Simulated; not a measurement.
We consider chalcopyrite AgGaSe₂, described by PBEsol (plane waves, PAW).

Settings: plane-wave cutoff 520 eV, 8×8×8 k mesh, Fermi–Dirac smearing 0.01 eV, no spin polarisation, scalar-relativistic PAW data made under PBE.

Energies at three volumes about the minimum:

| V (Å³/atom) | E − E_lowest (meV/atom) |
|---|---|
| 23.805 | 1.90 |
| 24.291 | 0.00 |
| 24.777 | 1.77 |

Question: Fit a parabola by hand: where is the minimum, and what is the bulk modulus?

Answer: Slopes: (0.00 − 1.90)/(24.291 − 23.805) = -3.909 and (1.77 − 0.00)/(24.777 − 24.291) = 3.642 meV/Å³. Curvature E″ = 2 × (3.642 − (-3.909))/(24.777 − 23.805) = 15.537 meV/Å⁶. From the middle of the first interval, the slope vanishes at V0 = 24.0480 − (-3.909)/15.537 = 24.300 Å³/atom. B = V0 E″ = 24.300 × 15.537 meV/Å³ × 0.1602 GPa per meV/Å³ = 60.5 GPa. The full Birch–Murnaghan fit to all volumes gives V0 = 24.290 Å³/atom and B0 = 60.3 GPa.

Shape and atoms are relaxed at each volume.

Note: the bulk modulus comes from volumes at which shape and atoms were relaxed.
